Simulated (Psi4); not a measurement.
# UCAM-B3LYP/cc-pVQZ (density fitting, sweep point 6) run of SiH3O2 (SMILES [O][SiH2]O), part 2 of 2

Psi4 1.11.

### Step 3. The quartet

Input file input.dat:

```
memory 1600 MB

molecule {
  0 4
  O     -1.671900    -0.490300     0.111200
  Si    -0.205500     0.160400    -0.263400
  O      0.949700     0.110200     0.888500
  H      0.117000    -0.700300    -1.441700
  H     -0.353500     1.594200    -0.594000
  H      1.206400    -0.738300     1.253100
  symmetry c1
}

set {
  basis                cc-pVQZ
  reference            uks
  puream               true
  scf_type             df
  dft_radial_points    99
  dft_spherical_points 590
  maxiter              150
}

e_tot, wfn = energy('cam-b3lyp', return_wfn=True)
```

Run with:

```console
$ psi4 -n 1 input.dat output.dat
```

output.dat:

```text
Psi4 1.11 release

   => Loading Basis Set <=

    Name: CC-PVQZ
    Role: ORBITAL
    Keyword: BASIS

         ---------------------------------------------------------
                                   SCF
                              UKS Reference
                        1 Threads,   1525 MiB Core
         ---------------------------------------------------------

  ==> Geometry <==

    Molecular point group: c1
    Full point group: C1

    Geometry (in Angstrom), charge = 0, multiplicity = 4:

       Center              X                  Y                   Z               Mass
    ------------   -----------------  -----------------  -----------------  -----------------
         O           -1.412759875940    -0.467513125974    -0.013141024275    15.994914619570
         SI           0.053640124060     0.183186874026    -0.387741024275    27.976926534650
         O            1.208840124060     0.132986874026     0.764158975725    15.994914619570
         H            0.376140124060    -0.677513125974    -1.566041024275     1.007825032230
         H           -0.094359875940     1.616986874026    -0.718341024275     1.007825032230
         H            1.465540124060    -0.715513125974     1.128758975725     1.007825032230

  Running in c1 symmetry.

  Rotational constants: A =      0.90392  B =      0.24532  C =      0.20984 [cm^-1]
  Rotational constants: A =  27098.87936  B =   7354.54608  C =   6290.94346 [MHz]
  Nuclear repulsion =  110.735256126197982

  Charge       = 0
  Multiplicity = 4
  Electrons    = 33
  Nalpha       = 18
  Nbeta        = 15

  ==> Algorithm <==

  SCF Algorithm Type is DF.
  DIIS enabled.
  MOM disabled.
  Fractional occupation disabled.
  Guess Type is SAD.
  Energy threshold   = 1.00e-06
  Density threshold  = 1.00e-06
  Integral threshold = 1.00e-12

  ==> Primary Basis <==

  Basis Set: CC-PVQZ
    Blend: CC-PVQZ
    Number of shells: 77
    Number of basis functions: 259
    Number of Cartesian functions: 319
    Spherical Harmonics?: true
    Max angular momentum: 4

  ==> DFT Potential <==

   => LibXC <=

    Version 7.1.2

   => Composite Functional: CAM-B3LYP <=

    CAM-B3LYP Hyb-GGA Exchange-Correlation Functional

    Deriv               =              1
    GGA                 =           TRUE
    Meta                =          FALSE

    Exchange Hybrid     =           TRUE
    MP2 Hybrid          =          FALSE

   => Exchange Functionals <=

    0.3500         Becke 88 [omega = 0.3300]
    0.4600   Short-range recipe for B88 functional - erf [omega = 0.3300]

   => Exact (HF) Exchange <=

    0.4600            HF,LR [omega = 0.3300]
    0.1900               HF

   => Correlation Functionals <=

    0.1900   Vosko, Wilk & Nusair (VWN5)
    0.8100   Lee, Yang & Parr

   => LibXC Density Thresholds  <==

    XC_HYB_GGA_XC_CAM_B3LYP:  1.00E-14

   => Molecular Quadrature <=

    Radial Scheme          =       TREUTLER
    Pruning Scheme         =           NONE
    Nuclear Scheme         =       TREUTLER

    Blocking Scheme        =         OCTREE
    BS radius alpha        =              1
    Pruning alpha          =              1
    Radial Points          =             99
    Spherical Points       =            590
    Total Points           =         337389
    Total Blocks           =           2466
    Max Points             =            256
    Max Functions          =            258
    Weights Tolerance      =       1.00E-15

   => Loading Basis Set <=

    Name: (CC-PVQZ AUX)
    Role: JKFIT
    Keyword: DF_BASIS_SCF

  ==> Integral Setup <==

  DFHelper Memory: AOs need 0.764 GiB; user supplied 0.764 GiB.
  SCF_SUBTYPE=INCORE selected. In-core MEM_DF algorithm will be used.
  Using in-core AOs.

  ==> MemDFJK: Density-Fitted J/K Matrices <==

    J tasked:                   Yes
    K tasked:                   Yes
    wK tasked:                  Yes
    Omega:                3.300E-01
    Memory [MiB]:               782
    Algorithm:                 Core
    Schwarz Cutoff:           1E-12
    Mask sparsity (%):       3.0948
    Fitting Condition:        1E-10

   => Auxiliary Basis Set <=

  Basis Set: (CC-PVQZ AUX)
    Blend: CC-PVQZ-JKFIT
    Number of shells: 135
    Number of basis functions: 513
    Number of Cartesian functions: 673
    Spherical Harmonics?: true
    Max angular momentum: 5

  Cached 16.7% of DFT collocation blocks in 0.306 [GiB].

  Minimum eigenvalue in the overlap matrix is 1.5204673176E-04.
  Reciprocal condition number of the overlap matrix is 2.2804877911E-05.
    Using symmetric orthogonalization.

  ==> Pre-Iterations <==

  SCF Guess: Superposition of Atomic Densities via on-the-fly atomic UHF (no occupation information).

   -------------------------
    Irrep   Nso     Nmo
   -------------------------
     A        259     259
   -------------------------
    Total     259     259
   -------------------------

  ==> Iterations <==

                           Total Energy        Delta E     RMS |[F,P]|

   @DF-UKS iter SAD:  -440.99517930700762   -4.40995e+02   0.00000e+00
   @DF-UKS iter   1:  -441.27663918675120   -2.81460e-01   3.00657e-03 DIIS/ADIIS
   @DF-UKS iter   2:  -440.68258857608333    5.94051e-01   5.36475e-03 DIIS/ADIIS
   @DF-UKS iter   3:  -441.45524824121389   -7.72660e-01   1.40959e-03 DIIS/ADIIS
   @DF-UKS iter   4:  -441.50854944830650   -5.33012e-02   4.69701e-04 DIIS/ADIIS
   @DF-UKS iter   5:  -441.51662255879125   -8.07311e-03   1.33219e-04 DIIS/ADIIS
   @DF-UKS iter   6:  -441.51810092017291   -1.47836e-03   5.30338e-05 DIIS
   @DF-UKS iter   7:  -441.51893024059962   -8.29320e-04   3.51876e-05 DIIS
   @DF-UKS iter   8:  -441.51950091065606   -5.70670e-04   2.24590e-05 DIIS
   @DF-UKS iter   9:  -441.51980974561656   -3.08835e-04   1.41195e-05 DIIS
   @DF-UKS iter  10:  -441.51989803064305   -8.82850e-05   6.09795e-06 DIIS
   @DF-UKS iter  11:  -441.51992170969726   -2.36791e-05   3.79534e-06 DIIS
   @DF-UKS iter  12:  -441.51993075843473   -9.04874e-06   2.83805e-06 DIIS
   @DF-UKS iter  13:  -441.51993603693666   -5.27850e-06   2.11855e-06 DIIS
   @DF-UKS iter  14:  -441.51993989196194   -3.85503e-06   1.36532e-06 DIIS
   @DF-UKS iter  15:  -441.51994223859941   -2.34664e-06   7.98239e-07 DIIS
   @DF-UKS iter  16:  -441.51994316749131   -9.28892e-07   5.48402e-07 DIIS
  Energy and wave function converged.

  ==> Post-Iterations <==

   Electrons on quadrature grid:
      Nalpha   =   18.0000000066 ; deviation = 6.564e-09
      Nbeta    =   14.9999999762 ; deviation = -2.380e-08
      Ntotal   =   32.9999999828 ; deviation = -1.723e-08

   @Spin Contamination Metric:   1.333430462E-02
   @S^2 Expected:                3.750000000E+00
   @S^2 Observed:                3.763334305E+00
   @S   Expected:                1.500000000E+00
   @S   Observed:                1.500000000E+00

    Orbital Energies [Eh]
    ---------------------

    Alpha Occupied:

       1A    -66.289418     2A    -19.362116     3A    -19.235459
       4A     -5.428158     5A     -3.789907     6A     -3.788565
       7A     -3.786503     8A     -1.177292     9A     -1.122726
      10A     -0.691296    11A     -0.615358    12A     -0.591497
      13A     -0.565618    14A     -0.534269    15A     -0.493786
      16A     -0.465380    17A     -0.443827    18A     -0.110823

    Alpha Virtual:

      19A      0.036335    20A      0.062988    21A      0.076812
      22A      0.095125    23A      0.122458    24A      0.147334
      25A      0.173513    26A      0.201991    27A      0.215778
      28A      0.242052    29A      0.259828    30A      0.304695
      31A      0.308823    32A      0.334961    33A      0.386323
      34A      0.417515    35A      0.430905    36A      0.478903
      37A      0.498723    38A      0.511967    39A      0.532368
      40A      0.551618    41A      0.612944    42A      0.625057
      43A      0.651989    44A      0.657139    45A      0.667886
      46A      0.683013    47A      0.704278    48A      0.710930
      49A      0.755178    50A      0.764258    51A      0.790393
      52A      0.795012    53A      0.814469    54A      0.852545
      55A      0.868961    56A      0.922715    57A      0.950154
      58A      0.967873    59A      0.987042    60A      0.991016
      61A      1.033591    62A      1.087292    63A      1.101932
      64A      1.160902    65A      1.197300    66A      1.229669
      67A      1.243579    68A      1.288355    69A      1.310413
      70A      1.399504    71A      1.427778    72A      1.472096
      73A      1.499793    74A      1.531383    75A      1.554256
      76A      1.627982    77A      1.667042    78A      1.694516
      79A      1.709803    80A      1.795893    81A      1.856706
      82A      1.904595    83A      1.908699    84A      1.939000
      85A      2.006282    86A      2.010819    87A      2.045716
      88A      2.071210    89A      2.096818    90A      2.121532
      91A      2.142613    92A      2.147737    93A      2.164091
      94A      2.202184    95A      2.229803    96A      2.232767
      97A      2.252112    98A      2.296030    99A      2.317853
     100A      2.341000   101A      2.345780   102A      2.407105
     103A      2.419567   104A      2.436248   105A      2.459844
     106A      2.510133   107A      2.545954   108A      2.576698
     109A      2.592608   110A      2.616278   111A      2.635470
     112A      2.690539   113A      2.749162   114A      2.775297
     115A      2.805249   116A      2.821855   117A      2.877528
     118A      2.893999   119A      2.949339   120A      2.975030
     121A      3.040803   122A      3.078103   123A      3.126243
     124A      3.149547   125A      3.182529   126A      3.221099
     127A      3.244681   128A      3.307029   129A      3.317822
     130A      3.343401   131A      3.460015   132A      3.504039
     133A      3.551139   134A      3.590943   135A      3.594707
     136A      3.674305   137A      3.732290   138A      3.768657
     139A      3.859202   140A      3.865411   141A      3.936963
     142A      3.980770   143A      4.046388   144A      4.079522
     145A      4.119701   146A      4.153294   147A      4.191251
     148A      4.229345   149A      4.424214   150A      4.451389
     151A      4.463576   152A      4.532704   153A      4.537484
     154A      4.621692   155A      4.812986   156A      4.921890
     157A      5.179746   158A      5.817691   159A      5.839183
     160A      5.886902   161A      5.889953   162A      5.892716
     163A      5.922963   164A      6.040614   165A      6.084550
     166A      6.142600   167A      6.271768   168A      6.341316
     169A      6.374357   170A      6.378560   171A      6.426877
     172A      6.509288   173A      6.584411   174A      6.728480
     175A      6.739697   176A      7.156906   177A      7.178547
     178A      7.219607   179A      7.282501   180A      7.339284
     181A      7.519089   182A      7.641156   183A      7.743172
     184A      7.784185   185A      7.812009   186A      7.856383
     187A      7.896659   188A      7.908735   189A      7.934208
     190A      7.953299   191A      8.018084   192A      8.056593
     193A      8.096158   194A      8.103512   195A      8.210376
     196A      8.297774   197A      8.520395   198A      8.567468
     199A      8.586098   200A      8.602364   201A      8.623482
     202A      8.692828   203A      8.707030   204A      8.758971
     205A      8.766898   206A      8.806321   207A      8.832984
     208A      8.848246   209A      8.904714   210A      8.925995
     211A      8.950423   212A      8.995912   213A      9.010808
     214A      9.040356   215A      9.062905   216A      9.084693
     217A      9.168051   218A      9.214259   219A      9.300699
     220A      9.712263   221A      9.860732   222A      9.899923
     223A     10.117470   224A     10.132550   225A     10.231014
     226A     10.255523   227A     10.721304   228A     10.763794
     229A     10.831187   230A     10.859268   231A     10.878018
     232A     10.987015   233A     11.017383   234A     11.067889
     235A     11.103515   236A     11.213317   237A     11.255716
     238A     11.317738   239A     11.398044   240A     11.461226
     241A     11.510205   242A     11.651209   243A     11.783281
     244A     11.869788   245A     11.907453   246A     11.925709
     247A     12.150352   248A     12.177060   249A     12.232036
     250A     12.334926   251A     12.389011   252A     12.479322
     253A     13.372897   254A     13.920642   255A     13.952299
     256A     13.996392   257A     16.131013   258A     40.070218
     259A     42.062335

    Beta Occupied:

       1A    -66.288942     2A    -19.325670     3A    -19.227817
       4A     -5.427439     5A     -3.789678     6A     -3.786791
       7A     -3.784776     8A     -1.109768     9A     -1.071075
      10A     -0.662537    11A     -0.573303    12A     -0.500663
      13A     -0.480535    14A     -0.453845    15A     -0.421296

    Beta Virtual:

      16A     -0.232716    17A     -0.199974    18A      0.040378
      19A      0.045835    20A      0.085356    21A      0.093448
      22A      0.110138    23A      0.138861    24A      0.162966
      25A      0.185453    26A      0.211623    27A      0.232007
      28A      0.252469    29A      0.288932    30A      0.314130
      31A      0.324300    32A      0.344314    33A      0.402019
      34A      0.425078    35A      0.443026    36A      0.487296
      37A      0.512886    38A      0.534466    39A      0.548991
      40A      0.566312    41A      0.623723    42A      0.636045
      43A      0.660138    44A      0.666981    45A      0.681165
      46A      0.696459    47A      0.715195    48A      0.728943
      49A      0.766337    50A      0.773807    51A      0.800691
      52A      0.806349    53A      0.829612    54A      0.864267
      55A      0.883933    56A      0.938379    57A      0.964730
      58A      0.976246    59A      1.000403    60A      1.004141
      61A      1.049216    62A      1.096849    63A      1.116455
      64A      1.172656    65A      1.214989    66A      1.250774
      67A      1.264572    68A      1.319702    69A      1.326319
      70A      1.408550    71A      1.436867    72A      1.485738
      73A      1.519936    74A      1.551222    75A      1.574999
      76A      1.645936    77A      1.683735    78A      1.709522
      79A      1.729894    80A      1.811569    81A      1.872084
      82A      1.920423    83A      1.925661    84A      1.955630
      85A      2.020849    86A      2.029382    87A      2.060988
      88A      2.089523    89A      2.121610    90A      2.141787
      91A      2.163991    92A      2.171439    93A      2.178883
      94A      2.220207    95A      2.241159    96A      2.253546
      97A      2.263842    98A      2.314397    99A      2.336287
     100A      2.363719   101A      2.365464   102A      2.430585
     103A      2.434126   104A      2.453646   105A      2.480171
     106A      2.533653   107A      2.563207   108A      2.589976
     109A      2.610374   110A      2.641112   111A      2.662276
     112A      2.710263   113A      2.766966   114A      2.799193
     115A      2.827416   116A      2.843156   117A      2.897375
     118A      2.919090   119A      2.974217   120A      2.993504
     121A      3.061154   122A      3.107167   123A      3.153072
     124A      3.173752   125A      3.212181   126A      3.245307
     127A      3.280472   128A      3.325822   129A      3.336718
     130A      3.375017   131A      3.483836   132A      3.527814
     133A      3.583734   134A      3.612976   135A      3.630970
     136A      3.704936   137A      3.758007   138A      3.787056
     139A      3.891916   140A      3.921131   141A      3.992523
     142A      4.018141   143A      4.075415   144A      4.097488
     145A      4.150063   146A      4.177318   147A      4.216079
     148A      4.265753   149A      4.447071   150A      4.475176
     151A      4.492548   152A      4.548368   153A      4.559536
     154A      4.632545   155A      4.831042   156A      4.932247
     157A      5.190366   158A      5.857654   159A      5.879204
     160A      5.896981   161A      5.900840   162A      5.925538
     163A      5.950582   164A      6.077425   165A      6.123911
     166A      6.182471   167A      6.311523   168A      6.373520
     169A      6.413257   170A      6.416159   171A      6.465786
     172A      6.538956   173A      6.617980   174A      6.741054
     175A      6.755824   176A      7.167479   177A      7.231099
     178A      7.245507   179A      7.312616   180A      7.361614
     181A      7.584367   182A      7.688049   183A      7.795025
     184A      7.830490   185A      7.850192   186A      7.879355
     187A      7.911922   188A      7.943537   189A      7.948491
     190A      7.998311   191A      8.069714   192A      8.103910
     193A      8.142220   194A      8.145550   195A      8.229480
     196A      8.325836   197A      8.547523   198A      8.603709
     199A      8.624548   200A      8.642220   201A      8.666875
     202A      8.718104   203A      8.745364   204A      8.839503
     205A      8.856755   206A      8.871050   207A      8.889816
     208A      8.907241   209A      8.957728   210A      8.962476
     211A      9.000781   212A      9.035494   213A      9.045709
     214A      9.071034   215A      9.091943   216A      9.125301
     217A      9.179869   218A      9.240250   219A      9.319000
     220A      9.725143   221A      9.958087   222A      9.972692
     223A     10.145699   224A     10.154018   225A     10.241947
     226A     10.266268   227A     10.749630   228A     10.804472
     229A     10.864457   230A     10.956089   231A     10.990241
     232A     11.016271   233A     11.047314   234A     11.136008
     235A     11.182265   236A     11.239917   237A     11.275678
     238A     11.347477   239A     11.422341   240A     11.502931
     241A     11.569736   242A     11.673933   243A     11.805833
     244A     11.883913   245A     12.040471   246A     12.055974
     247A     12.167230   248A     12.262755   249A     12.285838
     250A     12.369261   251A     12.416898   252A     12.520448
     253A     13.386837   254A     13.930492   255A     13.962182
     256A     14.008561   257A     16.137819   258A     40.113631
     259A     42.071366

    Final Occupation by Irrep:
              A
    DOCC [    15 ]
    SOCC [     3 ]
    NA   [    18 ]
    NB   [    15 ]

  @DF-UKS Final Energy:  -441.51994316749131

   => Energetics <=

    Nuclear Repulsion Energy =            110.7352561261979815
    One-Electron Energy =                -828.9470363768015204
    Two-Electron Energy =                 305.9618769566885135
    DFT Exchange-Correlation Energy =     -29.2700398735762946
    Empirical Dispersion Energy =           0.0000000000000000
    VV10 Nonlocal Energy =                  0.0000000000000000
    Total Energy =                       -441.5199431674913058

  UHF NO Occupations:
  HONO-2 :   16  A 1.0000000
  HONO-1 :   17  A 1.0000000
  HONO-0 :   18  A 1.0000000
  LUNO+0 :   19  A 0.0036157
  LUNO+1 :   20  A 0.0013917
  LUNO+2 :   21  A 0.0007279
  LUNO+3 :   22  A 0.0004249

Computation Completed

Properties will be evaluated at   0.000000,   0.000000,   0.000000 [a0]

Properties computed using the SCF density matrix

 Multipole Moments:

 ------------------------------------------------------------------------------------
     Multipole            Electronic (a.u.)      Nuclear  (a.u.)        Total (a.u.)
 ------------------------------------------------------------------------------------

 L = 1.  Multiply by 2.5417464519 to convert [e a0] to [Debye]
 Dipole X            :         -1.7765973            1.6382491           -0.1383482
 Dipole Y            :         -0.1304179            0.2123426            0.0819247
 Dipole Z            :          0.5723838           -1.0882060           -0.5158222
 Magnitude           :                                                    0.5403003

 ------------------------------------------------------------------------------------

	total time  =        268 seconds =       4.47 minutes

    Psi4 run time: 0:04:28.66
```

Run time: 4.5 min. Hardware: 1 thread of Intel Xeon at 2.50GHz (Skylake/Cascade Lake), shared host; peak memory 1.4 GiB.

### Step 4. Summary of results

The summary covers parts 1 to 2.

At UCAM-B3LYP/cc-pVQZ (density fitting, sweep point 6):

```
                                        quantity          value
                           doublet: total energy  -441.80138 Eh
                          doublet: dipole moment         1.60 D
     doublet: HOMO energy (highest over α and β)      -10.75 eV
      doublet: LUMO energy (lowest over α and β)       -3.61 eV
                                   doublet: ⟨S²⟩          0.755
                           quartet: total energy  -441.51994 Eh
                          quartet: dipole moment         1.37 D
     quartet: HOMO energy (highest over α and β)       -3.02 eV
                                   quartet: ⟨S²⟩          3.763
vertical energy of the quartet above the doublet       7.658 eV
```

**Reading.** At this shape the quartet lies 7.66 eV (739 kJ/mol) above the doublet.
